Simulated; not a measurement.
Basis-set extrapolation for C$_{4}$H$_{11}$P (`CCP(C)C`) (PBE0-D4/def2-TZVP geometry, frozen core). Multiplicity 1, RHF reference.

|  | def2-TZVPP | def2-QZVPP |
| --- | --- | --- |
| HF | -498.692423 | -498.710145 |
| MP2 correlation | -0.871712 | -0.928467 |
| CCSD(T) correlation | -0.973941 | not run |

Energies in hartree. Use E(X) = E(∞) + A·exp(−7.88·√X) for Hartree–Fock and E(X) = E(∞) + B·X^(−2.97) for correlation, with X = 3 and 4, and add CCSD(T) minus MP2 of the smaller set to the MP2 limit.

What is the CCSD(T) energy at the basis-set limit?

HF limit: -498.710145 + (-0.017722) × 0.13774 = -498.71259. MP2 limit: -0.928467 + (-0.056755) × 0.74074 = -0.97051. Higher-order term: -0.973941 − (-0.871712) = -0.10223. Total: -499.78533 hartree, 3.24 eV below CCSD(T)/def2-TZVPP.

Wall-clock times of runs on this molecule (16 atoms): PBE0-D4/def2-TZVPP single point, 3.9 s; CCSD(T)/def2-TZVPP single point, 16 min. They ran on 4 threads of Arm Neoverse V2. The hosts were shared, so the times are rough. The program was a development build.
